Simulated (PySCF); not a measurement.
Input for PySCF: R-B3LYP/6-31G* on SiH4 (SMILES [SiH4]) with ghost functions.

```python
from pyscf import gto, scf, dft, mp
from pyscf.data.elements import chemcore

mol = gto.M(
    atom='''
    Si    0.02133810    0.09222757    0.17658511
    H    -0.65051746   -1.10977309    0.72361901
    H     0.49347010    0.92815319    1.30420815
    H    -0.93864319    0.86205424   -0.64424828
    H     1.17498436   -0.32248442   -0.65109182
    ghost-C   -0.25321808   -0.45479510    3.93459398
    ghost-O    0.06094944    0.09216306    4.95359850
    ghost-H   -1.22693388   -0.26839143    3.44086533
    ghost-H    0.41113854   -1.17994823    3.42537333
    ''',
    basis='6-31g*',
    cart=True,
    charge=0, spin=0, verbose=3, max_memory=1800)
mf = dft.RKS(mol, xc='b3lyp')
mf.conv_tol = 1e-8
mf.max_cycle = 100
mf.kernel()
if not mf.converged:
    mf = mf.newton().run(mf.mo_coeff, mf.mo_occ)
```

It printed:

```
converged SCF energy = -291.883825374281
```

Self-consistency was reached.

Cost: around 4 core-seconds (rough).
